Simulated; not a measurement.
in.yaml

```yaml
crystal:
  periodic: [false, false, false]
  atoms:
    - {symbol: F, position_ang: [0.000000, 0.000000, 1.569800]}
    - {symbol: Si, position_ang: [0.000000, 0.000000, -0.006200]}
    - {symbol: N, position_ang: [0.000000, 0.000000, -1.563600]}
basis:
  gaussian: {orbitals: def2-SVP}
magnetization: {spin_polarized: false}
correlation: {method: ccsd_t, frozen_orbitals: {F: 9}}
accuracy: high
scf: {lower_state_search: off}
```

```sh
$ dft run in.yaml --threads 1 --pin off --events-out ev --progress --plain --max-ram 2393MiB
```

Q: How does this run end?

A: Refused. The input was made wrong on purpose (wrong frozen-orbital counts), so the run isn't a sound calculation of what was asked.
```
these checks for a lower state are left out or cut short: stability, starts, cluster_reference, orbital_swaps, neighbouring_geometries, increment
Error: "frozen_orbitals" has no count for Si
```

Time and hardware: the CCSD(T)/def2-SVP run behind this (3 atoms in its input) lasted 0.03 s of wall time on one thread of Arm Neoverse V1. The host was shared with other jobs. The program was a development build.
